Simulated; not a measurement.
# Relaxing protactinium (body-centred tetragonal)

All numbers below come from DFT, LDA (PW92), plane waves (420 eV) with PAW, scalar-relativistic. (PAW data from PBE, frozen cores regenerated.)

k-point mesh 13×13×11, Fermi-Dirac smearing 0.1 eV, no spin polarisation. The volume is held at 100.0 % of the element's usual volume; shape and atoms relax.

Starting structure:

```yaml
crystal:
  lattice:
    - [-1.96246, 1.96246, 1.61896]
    - [1.96246, -1.96246, 1.61896]
    - [1.96246, 1.96246, -1.61896]
  atoms:
    - { symbol: Pa, position: [0.00000, 0.00000, 0.00000] }
```

Task: What cell and pressure does it end with?

Result: C2/m (spin ignored) with a = 3.949 Å, c = 3.199 Å (c/a = 0.810), at -7.7 GPa.

Task: How much energy does the relaxation gain?

Result: 3.0 meV per atom.

The k-point mesh keeps fewer symmetry operations than the starting structure has, so the cell can leave it.

Cost: the run behind this took 8.5 s on 4 threads (processor not recorded). The program was a development build.
